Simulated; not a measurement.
C5H8 can be A, `C1C[C@H]2C[C@@H]12`, or B, `C=C/C=C\C`.

Calculated with an electronic-structure code (gas phase, PBE0-D4/def2-TZVP geometries, no zero-point term in ΔE). CCSD(T)/CBS adds triple-zeta CCSD(T) − MP2 to the extrapolated MP2 energy (def2 sets, frozen cores). DFT in def2-TZVPP. Each species was taken in one conformer, which may not be the lowest.

(1) Which is lower in electronic energy at CCSD(T)/CBS, and by how much? (Estimate.)

(2) Give E(B) − E(A) in kJ/mol with PBE0-D4, LDA (SPW92), ωB97M-V, BLYP-D4, r2SCAN-D4, CCSD/def2-TZVPP, CCSD(T)/def2-TZVPP. (Estimate.)

(3) Does the order hold for the free energy at 298.15 K (harmonic terms from PBE0-D4)? (An estimate is asked.)

Largest T1 diagnostic: 0.011.

## Answers

(1) Computed: B, by 68.6 kJ/mol.

(2) Computed: PBE0-D4 -44.8, LDA (SPW92) -29.7, ωB97M-V -54.2, BLYP-D4 -109.9, r2SCAN-D4 -67.6, CCSD/def2-TZVPP -64.2, CCSD(T)/def2-TZVPP -66.8. None reverses the order clearly.

(3) Computed: Yes: G(B) − G(A) = -82.5 kJ/mol, for one conformer each.

From BLYP to BHLYP (50 % exact exchange), in def2-TZVPP and without D4, E(B) − E(A) moves by +32.2 kJ/mol. At CCSD(T), def2-SVP lies +6.9 kJ/mol from the extrapolated value and def2-TZVPP +1.7 kJ/mol.

Wall-clock times of runs on species here (13 atoms): BLYP-D4/def2-TZVPP single point (2 runs), 1.8 to 2.3 s each; PBE0-D4/def2-TZVP vibrational analysis (2 runs), 95 s to 2.2 min each. They ran on 4 threads of Arm Neoverse V1 or Arm Neoverse V2. The hosts were shared, so the times are rough. The program was a development build.
